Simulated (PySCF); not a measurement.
Compound: C4H11N.
Atom-mapped SMILES: `[CH3:1][CH2:2][CH2:3][NH:4][CH3:5]` (hydrogens: H6, H7, H8 on C1; H9, H10 on C2; H11, H12 on C3; H13 on N4; H14, H15, H16 on C5)

Structure used (GFN2-xTB), in Å, numbered top down from 1:
```
atom  x, y, z in Å
C1    -2.3094    0.0612   -0.7499
C2    -1.1410   -0.6214   -0.0510
C3     0.1180    0.2393   -0.0796
N4     1.1739   -0.3739    0.7044
C5     2.4127    0.3729    0.6658
H6    -3.1905   -0.5755   -0.7307
H7    -2.5523    0.9995   -0.2566
H8    -2.0626    0.2746   -1.7879
H9    -0.9331   -1.5784   -0.5363
H10   -1.3970   -0.8250    0.9897
H11   -0.0946    1.2157    0.3687
H12    0.4227    0.4146   -1.1287
H13    1.3358   -1.3197    0.3684
H14    2.8032    0.5253   -0.3533
H15    3.1630   -0.1530    1.2537
H16    2.2435    1.3526    1.1143
```

Computed geometry: GFN2-xTB, gas phase.

Masses are those of the commonest isotopes; rigid-rotor values at the optimised geometry. The values belong to one conformer with, in the numbering `[CH3:1][CH2:2][CH2:3][NH:4][CH3:5]`, C1–C2–C3–N4 174°, C2–C3–N4–C5 178°.

**Question.** Give the principal moments of inertia and the rotational constants in cm⁻¹.

**Answer.** Ia = 26.95, Ib = 244.57, Ic = 257.82 u·Å²; 505379 MHz·u·Å²/I gives 18752, 2066 and 1960 MHz, that is A = 0.62551, B = 0.06893, C = 0.06539 cm⁻¹.

**Question.** What kind of rotor is it?

**Answer.** A near-prolate asymmetric top: κ = (2 × 2066 − 18752 − 1960)/(18752 − 1960) = -0.99.

**Question.** Is it planar, by Δ = Ic − Ia − Ib?

**Answer.** Not planar: Δ = Ic − Ia − Ib = -13.70 u·Å². For a rigid frame Δ = −2 Σ m c², so Σ m c² = 6.85 u·Å² lies off the ab plane: 6.73 from hydrogen and 0.12 from heavier atoms. The atom farthest from that plane is 0.96 Å away.

**Question.** Give the other two planar moments, Paa and Pbb, and the rms extents of the mass along the axes.

**Answer.** Paa = Σ m a² = (Ib + Ic − Ia)/2 = 237.72 and Pbb = Σ m b² = (Ia + Ic − Ib)/2 = 20.10 u·Å². With the mass M = 73.09 u, the rms extents √(P/M) along a, b and c are 1.80, 0.52, 0.31 Å.

No frequency check. These are rigid-rotor constants of the computed structure; measured ground-state constants (B0) also hold zero-point vibration.

Timing: the B3LYP/pcJ-1 indirect spin-spin coupling run behind this (16 atoms in its input) needed 42 s on one thread (processor not recorded).
